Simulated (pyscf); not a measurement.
## Hydrogen abstraction: `[CH3][SiH]` [singlet] + `[H]` [doublet] → `[CH2]=[SiH]` [doublet] + `[H][H]`

Gas phase, doublet surface, charge 0. Bonds broken: C1–H3. Bonds formed: H3–H6. PySCF, gas phase, ωB97X-D3(BJ)/def2-SVP geometries.

Transition state (Å):

```xyz
7

C      0.4026    -0.4471     0.3193
Si     0.2949     1.3961    -0.0370
H      1.1805    -0.5884     1.3171
H     -0.5194    -0.9097     0.7104
H      0.8630    -1.0864    -0.4483
H      1.7472    -0.9383     2.0917
H     -0.3314     1.7693     1.3067
```

One imaginary mode, 1529i cm⁻¹; descent along it reached the two sides named.

```tsv
bond	change	reactant side (Å)	saddle	product side
C1–H3	breaks	1.106	1.273	3.0
H3–H6	forms	3.0	1.022	0.761
```

Electronic energies relative to the separated reactants (kJ/mol):

| level | barrier | reaction energy | reverse barrier |
|---|---|---|---|
| ωB97X-D3(BJ)/def2-TZVP | 32.7 | -52.7 | 85.5 |
| PBE/def2-TZVP | -0.5 | -73.9 | 73.4 |
| r²SCAN/def2-TZVP | -7.0 | -90.4 | 83.5 |
| B3LYP-D3(BJ)/def2-TZVP | 4.7 | -74.1 | 78.7 |
| PBE0-D3(BJ)/def2-TZVP | 14.1 | -61.7 | 75.8 |
| M06-2X/def2-TZVP | 34.8 | -65.4 | 100.1 |
| ωB97M-D3(BJ)/def2-TZVP | 32.1 | -49.6 | 81.6 |
| HF/def2-TZVP | 62.2 | -46.5 | 108.7 |

With ωB97M-D3(BJ)/def2-TZVP energies and thermal terms (ideal gas, 1 atm, RRHO with modes under 100 cm⁻¹ raised to 100, one conformer, R ln 2 for chiral ones without a mode under 150 cm⁻¹), in kJ/mol:

| T (K) | ΔH‡ | ΔG‡ | ΔH | ΔG |
|---|---|---|---|---|
| 298 | 22.0 | 50.1 | -51.8 | -54.3 |
| 600 | 20.4 | 79.5 | -51.4 | -57.1 |
| 900 | 20.2 | 109.0 | -52.4 | -59.8 |
| 1200 | 20.1 | 138.7 | -54.5 | -62.0 |

At PBE and r²SCAN the saddle lies under the separated reactants; these are single points on the ωB97X-D3(BJ) geometries, so they don't show where those functionals' own saddle lies. The HF reaction energy and reverse barrier rest on a strongly spin-contaminated `[CH2]=[SiH]` (⟨S²⟩ = 1.18, against 0.75 for a pure doublet). One saddle was located; it need not be the lowest between these sides. The angle at the transferred H is 166°.
